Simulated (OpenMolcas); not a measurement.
# A workflow on LiNH2 (SMILES [Li][NH2]), part 2 of 3

OpenMolcas 26.06. Earlier steps stand in the parts before.

### 5 The energy at SC-NEVPT2(4,4)/STO-3G (run 4)

File step4.input:

```
>>> EXPORT MOLCAS_PRINT=2

&GATEWAY
 BasLib=$CurrDir
 Coord
 4
 angstrom
 Li      -2.549683       0.649691      -0.955531
 N       -0.880633       0.845271      -0.796631
 H       -0.285063       1.550741      -1.219261
 H        0.760800      -0.544360       0.549100
 Basis=STO-3G
 Group=NoSym

&SEWARD

&RASSCF
 FileOrb=$CurrDir/step2.RasOrb
 Spin=1
 Nactel=4 0 0
 Inactive=4
 Ras2=4
 OrbListing=Nothing
 OrbAppear=Compact

&CASPT2
 SC-NEVPT2
 Frozen=1
```

The basis set STO-3G is read from a file made from the Basis Set Exchange's data (not shown).

Launch:

```sh
$ export MOLCAS_MEM=1860
$ pymolcas step4.input > step4.log
```

What it wrote:

```text
--- Start Module: gateway ---

                                              &GATEWAY

                       available to each process: 1.9 GB of memory, 1 thread

 Basis Set     1 Label: LI.STO-3G
 Basis set is read from library:.
 basistype.tbl is not found

 Basis Set     2 Label: N.STO-3G
 Basis set is read from library:.
 basistype.tbl is not found

 Basis Set     3 Label: H.STO-3G
 Basis set is read from library:.
 basistype.tbl is not found

++    Symmetry information:
      ---------------------

                    Character Table for C1

                             E
                    a        1  x, y, xy, Rz, z, xz, Ry, yz, Rx, I
--

++    Basis set information:
      ----------------------

      Basis set label: LI.STO-3G.........

      Electronic valence basis set:
      ------------------
      Associated Effective Charge   3.000000 au
      Associated Actual Charge      3.000000 au
      Nuclear Model: Point charge

      Shell  nPrim  nBasis  Cartesian Spherical Contaminant
         s       6       2        X
         p       3       1        X

      Basis set label: N.STO-3G.........

      Electronic valence basis set:
      ------------------
      Associated Effective Charge   7.000000 au
      Associated Actual Charge      7.000000 au
      Nuclear Model: Point charge

      Shell  nPrim  nBasis  Cartesian Spherical Contaminant
         s       6       2        X
         p       3       1        X

      Basis set label: H.STO-3G.........

      Electronic valence basis set:
      ------------------
      Associated Effective Charge   1.000000 au
      Associated Actual Charge      1.000000 au
      Nuclear Model: Point charge

      Shell  nPrim  nBasis  Cartesian Spherical Contaminant
         s       3       1        X
--

++    Molecular structure info:
      -------------------------

                    ************************************************
                    **** Cartesian Coordinates / bohr, angstrom ****
                    ************************************************

     Center  Label                x              y              z                     x              y              z
        1      LI1             -4.818203       1.227738      -1.805692             -2.549683       0.649691      -0.955531
        2      N2              -1.664155       1.597331      -1.505414             -0.880633       0.845271      -0.796631
        3      H3              -0.538691       2.930476      -2.304069             -0.285063       1.550741      -1.219261
        4      H4               1.437704      -1.028691       1.037649              0.760800      -0.544360       0.549100

                    ***************************************
                    *    InterNuclear Distances / bohr    *
                    ***************************************

               1 LI1           2 N2            3 H3            4 H4
    1 LI1      0.000000
    2 N2       3.189793        0.000000
    3 H3       4.632701        1.918800        0.000000
    4 H4       7.232733        4.794235        5.545108        0.000000

                    *******************************************
                    *    InterNuclear Distances / angstrom    *
                    *******************************************

               1 LI1           2 N2            3 H3            4 H4
    1 LI1      0.000000
    2 N2       1.687966        0.000000
    3 H3       2.451520        1.015385        0.000000
    4 H4       3.827397        2.537000        2.934345        0.000000
--

            Nuclear Potential Energy             12.93438910 au

--- Stop Module: gateway /rc=_RC_ALL_IS_WELL_ ---

--- Start Module: seward ---

                                              &SEWARD

                       available to each process: 1.9 GB of memory, 1 thread

               SEWARD will generate:
                  Multipole Moment integrals up to order  2
                  Kinetic Energy integrals
                  Nuclear Attraction integrals (point charge)
                  One-Electron Hamiltonian integrals
                  Velocity integrals
                  Orbital angular momentum around ( -2.4399   1.4282  -1.5206 )
                  Velocity quadrupole around ( -2.4399   1.4282  -1.5206 )
                  Two-Electron Repulsion integrals

                   Integrals are discarded if absolute value <: 1.00E-14
                   Integral cutoff threshold is set to       <: 1.00E-16

            Nuclear Potential Energy             12.93438910 au

      Basis set specifications :
      Symmetry species         a
      Basis functions           12

--- Stop Module: seward /rc=_RC_ALL_IS_WELL_ ---

--- Start Module: rasscf ---

                                              &RASSCF

                       available to each process: 1.9 GB of memory, 1 thread

      Header of the ONEINT file:
      --------------------------

      OrdInt status: non-squared

      Cartesian coordinates in angstrom:
      -----------------------------------------------------
      No.  Label        X            Y            Z
      -----------------------------------------------------
       1   LI1       -2.54968300   0.64969100  -0.95553100
       2   N2        -0.88063300   0.84527100  -0.79663100
       3   H3        -0.28506300   1.55074100  -1.21926100
       4   H4         0.76080000  -0.54436000   0.54910000
      -----------------------------------------------------
      Nuclear repulsion energy =   12.93438910

++    Wave function specifications:
      -----------------------------

      Number of closed shell electrons           8
      Number of electrons in active shells       4
      Max number of holes in RAS1 space          0
      Max nr of electrons in RAS3 space          0
      Number of inactive orbitals                4
      Number of active orbitals                  4
      Number of secondary orbitals               4
      Spin quantum number                      0.0
      State symmetry                             1
--

++    Orbital specifications:
      -----------------------

      Symmetry species                           1
                                                 a
      Frozen orbitals                            0
      Inactive orbitals                          4
      Active orbitals                            4
      RAS1 orbitals                              0
      RAS2 orbitals                              4
      RAS3 orbitals                              0
      Secondary orbitals                         4
      Deleted orbitals                           0
      Number of basis functions                 12
--

++    CI expansion specifications:
      ----------------------------

      Number of CSFs                            20
      Number of spin combinations               21
      Number of determinants                    36
      Number of root(s) required                 1
      Root chosen for geometry opt.              1
      CI root used                               1

      highest root included in the CI            1
      max. size of the explicit Hamiltonian     20
--

++    Optimization specifications:
      ----------------------------

      RASSCF algorithm: Conventional
      Maximum number of macro iterations       200
      Maximum number of SX iterations          100
      Threshold for RASSCF energy            1.000E-08
      Threshold for max MO rotation          1.000E-01
      Threshold for max BLB element          1.000E-04
      Level shift parameter                  5.000E-01
      Make Quasi-Newton update
--

      The MO-coefficients are taken from the file:
      step2.RasOrb
      Title: RASSCF average (pseudo-natural) orbitals

      Total molecular charge    0.00

      ************************************************************************************************************************
      *                                            Wave function control section                                             *
      ************************************************************************************************************************

                                         RASSCF iterations: Energy and convergence statistics
                                         ----------------------------------------------------

          iter iter root      energy       change     param      element    value   shift minimum  type update hh:mm:ss
 Nr of preliminary CI iterations:   1
        1   1    4    1   -62.06129404    0.00E+00   1.38E-04    4  12 1 -5.75E-05   0.28   0.00    SX    NO    0:00:00
        2   1    4    1   -62.06129407   -2.94E-08*  1.37E-04    5  10 1 -6.02E-05   0.28   0.00    SX    NO    0:00:00
        3   1    4    1   -62.06129409   -2.17E-08*  1.40E-04    5  10 1 -6.35E-05   0.28   0.00    SX    NO    0:00:00
        4   1    4    1   -62.06129411   -2.00E-08*  1.45E-04    5  10 1 -6.64E-05   0.28   0.00    SX    NO    0:00:00
        5   1    4    1   -62.06129413   -1.99E-08*  2.17E-04    5  10 1 -6.92E-05   0.28   2.50    LS   YES    0:00:00
        6   1    4    1   -62.06129416   -3.02E-08*  3.26E-04    5  10 1 -7.34E-05   0.28   2.50    LS   YES    0:00:00
        7   1    4    1   -62.06129421   -4.61E-08*  3.72E-03    5  10 1 -7.97E-05   0.28   2.50    QN   YES    0:00:00
        8   1    4    1   -62.06129388    3.29E-07*  3.87E-03    4  12 1  1.02E-04*  0.28  -0.50    LS   YES    0:00:00
        9   1    4    1   -62.06129423   -3.51E-07*  5.74E-03    5  10 1 -8.24E-05   0.28   2.50    LS   YES    0:00:00
       10   1    4    1   -62.06129561   -1.38E-06*  9.95E-03    5  10 1 -1.85E-04*  0.28   2.50    QN   YES    0:00:00
       11   1    4    1   -62.06129389    1.72E-06*  1.02E-02    3  10 1  1.97E-04*  0.28   2.50    LS   YES    0:00:00
       12   1    4    1   -62.06129554   -1.65E-06*  1.48E-02    5  10 1  1.86E-04*  0.28   2.50    LS   YES    0:00:00
       13   1    5    1   -62.06130408   -8.54E-06*  2.36E-02    5  10 1  4.55E-04*  0.28   2.50    QN   YES    0:00:00
       14   1    4    1   -62.06129392    1.02E-05*  2.35E-02    3  10 1 -4.88E-04*  0.28  -0.50    LS   YES    0:00:00
       15   1    5    1   -62.06130398   -1.01E-05*  3.26E-02    5  10 1  4.53E-04*  0.28   2.50    LS   YES    0:00:00
       16   1    5    1   -62.06134817   -4.42E-05*  5.13E-02    5  10 1  1.03E-03*  0.28   2.50    QN   YES    0:00:00
       17   1    5    1   -62.06129447    5.37E-05*  4.81E-02    3  10 1 -1.08E-03*  0.28  -0.50    LS   YES    0:00:00
       18   1    5    1   -62.06134226   -4.78E-05*  6.21E-02    5  10 1  9.77E-04*  0.28   2.50    LS   YES    0:00:00
       19   1    6    1   -62.06151298   -1.71E-04*  9.47E-02    5  10 1  1.99E-03*  0.29   2.50    QN   YES    0:00:00
       20   1    5    1   -62.06130118    2.12E-04*  8.13E-02    3  10 1 -1.96E-03*  0.28  -0.50    LS   YES    0:00:00
       21   1    6    1   -62.06146616   -1.65E-04*  9.58E-02    5  10 1  1.78E-03*  0.29   2.50    LS   YES    0:00:00
       22   1    7    1   -62.06190672   -4.41E-04*  1.48E-01*   5  10 1  3.08E-03*  0.29   2.50    QN   YES    0:00:00
       23   1    5    1   -62.06133204    5.75E-04*  1.16E-01*   4  12 1 -4.12E-03*  0.28  -0.50    LS   YES    0:00:00
       24   1    7    1   -62.06172720   -3.95E-04*  1.25E-01*   5  10 1  2.68E-03*  0.29   2.50    LS   YES    0:00:00
       25   1    9    1   -62.06251258   -7.85E-04*  2.08E-01*   3   8 1  4.51E-03*  0.29   2.50    QN   YES    0:00:00
       26   1    6    1   -62.06137885    1.13E-03*  1.47E-01*   4  12 1 -7.39E-03*  0.29  -0.50    LS   YES    0:00:00
       27   1    8    1   -62.06207524   -6.96E-04*  1.47E-01*   3   8 1  3.47E-03*  0.29   2.50    LS   YES    0:00:00
[... 160 lines of this table left out ...]
      188   1    7    1   -62.06070581    3.62E-03* -2.15E-01*   4  12 1 -1.67E-02*  0.29  -0.50    LS   YES    0:00:00
      189   1    9    1   -62.06246363   -1.76E-03* -1.86E-01*   3   8 1  8.65E-03*  0.29   2.50    LS   YES    0:00:00
      190   1   11    1   -62.06433077   -1.87E-03* -3.91E-01*   3   8 1  8.10E-03*  0.28   2.50    QN   YES    0:00:00
      191   1    7    1   -62.06070575    3.63E-03* -2.15E-01*   4  12 1 -1.67E-02*  0.29  -0.50    LS   YES    0:00:00
      192   1    9    1   -62.06246365   -1.76E-03* -1.86E-01*   3   8 1  8.65E-03*  0.29   2.50    LS   YES    0:00:00
      193   1   11    1   -62.06433083   -1.87E-03* -3.91E-01*   3   8 1  8.10E-03*  0.28   2.50    QN   YES    0:00:00
      194   1    7    1   -62.06070568    3.63E-03* -2.15E-01*   4  12 1 -1.66E-02*  0.29  -0.50    LS   YES    0:00:00
      195   1    9    1   -62.06246367   -1.76E-03* -1.86E-01*   3   8 1  8.65E-03*  0.29   2.50    LS   YES    0:00:00
      196   1   11    1   -62.06433088   -1.87E-03* -3.91E-01*   3   8 1  8.10E-03*  0.28   2.50    QN   YES    0:00:00
      197   1    7    1   -62.06070563    3.63E-03* -2.15E-01*   4  12 1 -1.66E-02*  0.29  -0.50    LS   YES    0:00:00
      198   1    9    1   -62.06246369   -1.76E-03* -1.86E-01*   3   8 1  8.65E-03*  0.29   2.50    LS   YES    0:00:00
      199   1   11    1   -62.06433093   -1.87E-03* -3.91E-01*   3   8 1  8.10E-03*  0.28   2.50    QN   YES    0:00:00
      200   1    7    1   -62.06070557    3.63E-03* -2.15E-01*   4  12 1 -1.66E-02*  0.29  -0.50    LS   YES    0:00:00
      No convergence after200 iterations
      201   1    7    1   -62.06246371   -1.76E-03* -2.15E-01*   3   8 1  8.65E-03*  0.29  -0.50    LS   YES    0:00:00

      ************************************************************************************************************************
                                                      Wave function printout:
                       occupation of active orbitals, and spin coupling of open shells (u,d: Spin up or down)
      ************************************************************************************************************************

      Note: transformation to natural orbitals
      has been made, which may change the order of the CSFs.

      printout of CI-coefficients larger than  0.05 for root  1
      energy=     -62.062464
      conf/sym  1111     Coeff  Weight
             1  2200  -0.63028 0.39725
             6  2020   0.70391 0.49549
            10  udud   0.16461 0.02710
            14  0202   0.17632 0.03109
            15  uudd  -0.10764 0.01159
            20  0022  -0.19210 0.03690

      Natural orbitals and occupation numbers for root  1
      sym 1:   1.824715   0.895691   1.103931   0.175664

      ************************************************************************************************************************
      *                                                    Final results                                                     *
      ************************************************************************************************************************

++    Final optimization conditions:
      ------------------------------

      Average CI energy                             -62.06246371
      RASSCF energy for state  1                    -62.06246371
      Super-CI energy                                -0.00051980
      RASSCF energy change                           -0.00175814
      Max change in MO coefficients               2.018E-01
      Max non-diagonal density matrix element    -2.148E-01
      Maximum BLB matrix element                  8.648E-03
      (orbital pair   3,   8 in symmetry   1)
      Norm of electronic gradient            1.595E-02
--

      Final state energy(ies):
      ------------------------

::    RASSCF root number  1 Total energy:    -62.06246371
      Von Neumann Entropy (Root   1) =  1.42119

      Mulliken population analysis for root number:  1
      -----------------------------------------------

++    Molecular charges:
      ------------------

      Mulliken charges per centre
      ---------------------------

                LI1     N2      H3      H4
      Total    2.9641  7.1947  0.8403  1.0008

      N-E      0.0359 -0.1947  0.1597 -0.0008

      Total electronic charge=   12.000000

      Total            charge=   -0.000000
--

      Expectation values of various properties for root number:  1
      -----------------------------------------------------------

++    Molecular properties:
      ---------------------

      Charge (e):
                      =   -0.0000
      Dipole Moment (debye):
      Origin of the operator (angstrom)=   -1.2911    0.7558   -0.8046
                   X= -5.0420E-01               Y= -1.8245E+00               Z= -4.1587E-01           Total=  1.9380E+00
      Quadrupole Moment (debye*angstrom):
      Origin of the operator (angstrom)=   -1.2911    0.7558   -0.8046
                  XX= -7.6122E+00              XY=  5.1093E+00              XZ= -6.5072E-01              YY= -1.1475E+01
                  YZ=  4.2671E-01              ZZ= -1.0406E+01
      In traceless form (debye*angstrom)
                  XX=  3.3286E+00              XY=  7.6640E+00              XZ= -9.7608E-01              YY= -2.4660E+00
                  YZ=  6.4007E-01              ZZ= -8.6261E-01
--

      Average orbitals are written to the RASORB file
      Natural orbitals for root   1 are written to the RASORB.1 file
      Spin density orbitals for root   1 are written to the SPDORB.1 file

--- Stop Module: rasscf /rc=_RC_NOT_CONVERGED_ ---
--- Module rasscf spent 4 seconds ---

.#######################.
.# Convergence problem #.
.#######################.

    Timing: Wall=5.72 User=4.33 System=0.81
```

Run time: 6 s. Hardware: 1 thread of Intel Xeon Platinum 8375C at 2.90GHz (Ice Lake), shared host; peak memory 0.37 GiB.

No converged result was reached.

(Continued in part 3 of 3.)
